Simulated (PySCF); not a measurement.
Computed Raman spectrum (relative Raman activity) of a molecule C₄H₄N₂. Geometry: PBE0-D3(BJ)/def2-SVP. One conformer was computed; it need not be the lowest. Computed with PBE0-D3(BJ)/def2-SVP in PySCF 2.14.0. No scaling factor is applied to the harmonic values.

Lines under 2 % of the strongest are left out, and lines within 2 cm⁻¹ are merged.

ν (cm⁻¹): 1069 (w), 1253 (w), 1662 (w), 3180 (m), 3201 (vs) (against the strongest line: vs over 80 %, s over 45 %, m over 15 %, w over 4 %, vw less)

### Question
Pick the molecule that these values belong to.
A. c1cncnc1
B. C=C1N=CC=N1
C. C=C/N=C\C#N
D. c1cnccn1

### Answer
D, c1cnccn1
